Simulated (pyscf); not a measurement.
Exchange of OH for a halogen on the singlet surface, through two different kinds of saddle. With HBr, the saddle belongs to the adduct MoO(OH)₃Br, where H passes from one OH group to another and water leaves. With HCl, it is the direct four-centre exchange, where H passes from Cl to OH as Cl binds to Mo. The earlier step, in which HBr adds to form that adduct, is not covered, so the HBr barrier is that of the water loss alone and need not be the highest point of the whole exchange. Both barriers count from the separated species in the table. ωB97M-D3(BJ)/def2-TZVP, kJ/mol, from the separated reactants. Structures and frequencies: ωB97X-D3(BJ)/def2-SVP in PySCF.

| step | barrier | reaction energy | imaginary mode (i cm⁻¹) |
|---|---|---|---|
| `[O]=[Mo](=[O])([OH])[OH]` + `[BrH]` → `[O]=[Mo](=[O])([OH])[Br]` + `[OH2]` | 21.5 | -28.3 | 723 |
| `[O]=[Mo](=[O])([OH])[OH]` + `[ClH]` → `[O]=[Mo](=[O])([OH])[Cl]` + `[OH2]` | ? | ? | 732 |

Task: Complete the blanks.

Result: 
- `[O]=[Mo](=[O])([OH])[OH]` + `[ClH]` → `[O]=[Mo](=[O])([OH])[Cl]` + `[OH2]`, barrier: 20.6
- `[O]=[Mo](=[O])([OH])[OH]` + `[ClH]` → `[O]=[Mo](=[O])([OH])[Cl]` + `[OH2]`, reaction energy: -26.2

Row 1: On the reactant side the descent ends in the adduct MoO(OH)₃Br, 23.6 kJ/mol under the separated species and 28.3 kJ/mol under the saddle at ωB97X-D3(BJ)/def2-TZVP. On the product side the descent ends in an adduct with a Mo–O contact (not fully relaxed), 40.1 kJ/mol under the separated species and 94.7 kJ/mol under the saddle at ωB97X-D3(BJ)/def2-TZVP. Row 2: On the reactant side the descent ends in a complex, 24.7 kJ/mol under the separated species and 32.3 kJ/mol under the saddle at ωB97X-D3(BJ)/def2-TZVP. On the product side the descent ends in an adduct with a Mo–O contact, 40.6 kJ/mol under the separated species and 86.4 kJ/mol under the saddle at ωB97X-D3(BJ)/def2-TZVP. Each row is the saddle that its search found. Elements up to Kr have no core potential and no relativistic terms here. Elements past Kr carry the def2 core potentials, without spin-orbit coupling.
